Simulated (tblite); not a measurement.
# GFN1-xTB run of C2H3ClF2 (SMILES FCC(F)Cl)

What is the energy difference between two shapes of C2H3ClF2 at GFN1-xTB? 

Program for the calculation: tblite 0.8.0.

21 further runs of the same task are left out: 21 set aside as unsound or not needed.

### 1 The structure to begin with

The species is C2H3ClF2 (8 atoms), meant as a singlet with charge 0. As SMILES, `FCC(F)Cl`. Geometry: optimised at GFN1-xTB. This is one conformer, not always the lowest.

Bond lengths: F1–C2 1.366 Å, C2–C3 1.521 Å, C3–F4 1.355 Å, C3–Cl5 1.764 Å, C2–H6 1.094 Å, C2–H7 1.094 Å, C3–H8 1.096 Å. Some angles: F1–C2–C3 108.3°, C2–C3–F4 108.9°, C2–C3–Cl5 110.7°, F4–C3–Cl5 108.6°, F1–C2–H6 107.7°, F1–C2–H7 108.0°, C3–C2–H6 111.2°, C3–C2–H7 110.7°, C2–C3–H8 111.4°, F4–C3–H8 107.2°.

### 2 The harmonic vibrations at GFN1-xTB

Contents of start.xyz:

```xyz
8

F     -0.507564    -0.609558     1.607359
C      0.312197     0.033952     0.724959
C     -0.307869    -0.062642    -0.660556
F      0.071189    -1.232538    -1.230623
Cl     0.242410     1.265178    -1.683791
H      0.396004     1.075467     1.048805
H      1.288100    -0.460343     0.747741
H     -1.402266    -0.066615    -0.609793
```

Contents of job.py:

```python
import json
import numpy as np
from tblite.interface import Calculator
from tblite.interface import symbols_to_numbers
from ase.data import atomic_masses

symbols = list(map(str, np.loadtxt("start.xyz", skiprows=2, usecols=0, dtype=str, ndmin=1)))
numbers = np.array(symbols_to_numbers(symbols))
positions = np.loadtxt("start.xyz", skiprows=2, usecols=(1, 2, 3), ndmin=2) / 0.529177210903

calc = Calculator("GFN1-xTB", numbers, positions, charge=0, uhf=0)
calc.set("verbosity", 0)
calc.set("accuracy", 0.01)
res = calc.singlepoint()
h = 0.005  # bohr
n = positions.size
H, D = np.zeros((n, n)), np.zeros((n, 3))
for a in range(n):
    g, d = [], []
    for sign in (1, -1):
        x = positions.ravel().copy()
        x[a] += sign * h
        calc.update(x.reshape(-1, 3))
        y = calc.singlepoint()
        g.append(y.get('gradient').ravel())
        d.append(y.get('dipole'))
    H[a], D[a] = (g[0] - g[1]) / (2 * h), (d[0] - d[1]) / (2 * h)
mass = np.repeat(atomic_masses[numbers], 3)
H = (H + H.T) / 2 / np.sqrt(np.outer(mass, mass))
# project out translations and rotations
com = positions - atomic_masses[numbers] @ positions / atomic_masses[numbers].sum()
T = [np.tile(v, len(numbers)) for v in np.eye(3)] + [np.cross(com, v).ravel() for v in np.eye(3)]
U, sv, _ = np.linalg.svd((np.array(T) * np.sqrt(mass)).T)
Q = U[:, (sv > 1e-3 * sv.max()).sum():]
w, V = np.linalg.eigh(Q.T @ H @ Q)
freq = np.sign(w) * np.sqrt(np.abs(w)) * 5140.487
inten = (((Q @ V).T / np.sqrt(mass)) @ D) ** 2
inten = inten.sum(axis=1) * 974.88
print(f"E = {res.get('energy'):.8f} Eh, max gradient {np.abs(res.get('gradient')).max():.2e} Eh/bohr")
print("mode   frequency/cm^-1   IR/(km/mol)")
for i, (v, s) in enumerate(zip(freq, inten), 1):
    print(f"{i:4d} {v:14.2f} {s:14.3f}")
zpe = freq[freq > 0].sum() / 2 / 219474.63
print(f"imaginary modes: {(freq < -10).sum()}, zero-point energy {zpe:.6f} Eh = {zpe * 627.5095:.4f} kcal/mol")
out = {k: np.asarray(res.get(k)).tolist() for k in ("energy", "gradient", "charges", "dipole", "orbital-energies", "orbital-occupations")}
out.update(symbols=symbols, positions=(positions * 0.529177210903).tolist(), frequencies=freq.tolist(), intensities=inten.tolist(), zpe=zpe)
json.dump(out, open("results.json", "w"))
```

Run with:

```console
$ python job.py
```

Output:

```text
E = -20.37896101 Eh, max gradient 2.35e-05 Eh/bohr
mode   frequency/cm^-1   IR/(km/mol)
   1          59.39         11.425
   2         230.17         10.256
   3         311.53          2.208
   4         398.67         19.998
   5         436.86          8.178
   6         828.10         53.075
   7         899.27         27.645
   8        1061.47          4.821
   9        1075.43         93.908
  10        1088.27        121.603
  11        1188.22          5.416
  12        1214.60         12.186
  13        1279.96         19.794
  14        1322.36          6.439
  15        1415.86          5.414
  16        2998.95          7.855
  17        3010.51         14.563
  18        3043.13         10.487
imaginary modes: 0, zero-point energy 0.049807 Eh = 31.2544 kcal/mol
```

It took 1.1 s on 1 thread of Intel Xeon at 2.50GHz (Skylake/Cascade Lake), shared host.

### 3 The distorted shape: energy and gradient at GFN1-xTB

Contents of job.py:

```python
import json
import numpy as np
from ase import Atoms
from ase.units import Bohr
from tblite.ase import TBLite
from ase.units import kJ, mol as mol_
from ase.units import Debye

molecule = Atoms(["F", "C", "C", "F", "Cl", "H", "H", "H"], positions=Bohr * np.array([
    [-0.877203, -0.375247, 3.473867],
    [0.358867, 1.239335, 1.859285],
    [-0.810496, 1.035056, -0.729262],
    [-0.197665, -2.460801, -2.196996],
    [0.591114, 3.345813, -2.712341],
    [0.168949, 3.170635, 2.561507],
    [2.352906, 0.709078, 1.765365],
    [-2.842141, 1.385033, -0.702428],
]))
start = molecule.get_positions()

molecule.calc = TBLite(method="GFN1-xTB", accuracy=0.1, spin_polarization=1.0)
print(f"Potential energy: {molecule.get_potential_energy() / (kJ / mol_):.6f} kJ/mol")
print(f"Dipole: {np.linalg.norm(molecule.get_dipole_moment()) / Debye:.4f} D")
for a, q in zip(molecule, molecule.get_charges()):
    print(f"{a.symbol}{a.index + 1} {q:+.4f}")
print("Forces (eV/angstrom):")
for a, F in zip(molecule, molecule.get_forces()):
    print(f"{a.symbol:<2} {F[0]:11.6f} {F[1]:11.6f} {F[2]:11.6f}")
json.dump(dict(energy=molecule.get_potential_energy(), forces=molecule.get_forces().tolist(), dipole=molecule.get_dipole_moment().tolist(), charges=molecule.get_charges().tolist(),
               symbols=molecule.get_chemical_symbols(), start=start.tolist(), final=molecule.positions.tolist()), open("results.json", "w"))
```

Run with:

```console
$ python job.py
```

Output:

```text
------------------------------------------------------------
  cycle        total energy    energy error   density error
------------------------------------------------------------
      1     -20.06123626404  -2.0134939E+01   3.2771694E-01
      2     -20.26032879067  -1.9909253E-01   2.2034065E-01
      3     -20.27000698664  -9.6781960E-03   1.2037882E-01
      4     -20.23346974126   3.6537245E-02   9.6107663E-02
      5     -20.27910221326  -4.5632472E-02   1.7284049E-02
      6     -20.28061879919  -1.5165859E-03   1.6604215E-03
      7     -20.28062739018  -8.5909828E-06   1.5155237E-04
      8     -20.28062742876  -3.8579163E-08   3.8234605E-05
      9     -20.28062743320  -4.4428958E-09   3.5336341E-05
     10     -20.28062743623  -3.0346037E-09   1.3214020E-05
     11     -20.28062743721  -9.7306341E-10   3.9599069E-06
     12     -20.28062743728  -7.0905060E-11   1.3252638E-06
------------------------------------------------------------

 total:                                   0.055 sec
Potential energy: -53246.780010 kJ/mol
Dipole: 5.0127 D
F1 -0.2601
C2 +0.2061
C3 +0.2055
F4 -0.3594
Cl5 +0.0074
H6 +0.0591
H7 +0.0645
H8 +0.0769
Forces (eV/angstrom):
F     0.295245    0.499565   -0.186462
C    -0.129465   -1.403880   -0.507484
C     1.023951   -0.162062   -1.425989
F    -0.636822    3.713779    1.559606
Cl   -0.568900   -1.592131    0.640076
H    -0.140856    0.029224    0.018898
H     0.076753   -0.082832    0.232518
H     0.080095   -1.001663   -0.331164
```

It took 0.67 s on 1 thread of Intel Xeon at 2.50GHz (Skylake/Cascade Lake), shared host.

### 4 What came out

At GFN1-xTB:

| quantity | value |
| --- | --- |
| first shape: total energy | -20.37896 Eh |
| first shape: dipole moment | 1.61 D |
| first shape: HOMO energy | -12.92 eV |
| first shape: LUMO energy | -6.16 eV |
| first shape: HOMO–LUMO gap | 6.76 eV |
| first shape: largest force on an atom | 0.002 eV/Å |
| first shape: lowest harmonic wavenumber | 59 cm⁻¹ |
| first shape: highest harmonic wavenumber | 3043 cm⁻¹ |
| first shape: zero-point energy | 130.8 kJ/mol |
| distorted shape: total energy | -20.28063 Eh |
| distorted shape: dipole moment | 5.01 D |
| distorted shape: largest force on an atom | 4.078 eV/Å |
| energy change with the atoms displaced | 2.676 eV |

With the atoms displaced the energy rises by 2.68 eV (62 kcal/mol). All 18 modes (first shape) are real, so the shape is a minimum at this level. Mulliken charges (first shape) run from -0.27 on F1 to +0.30 on C3.
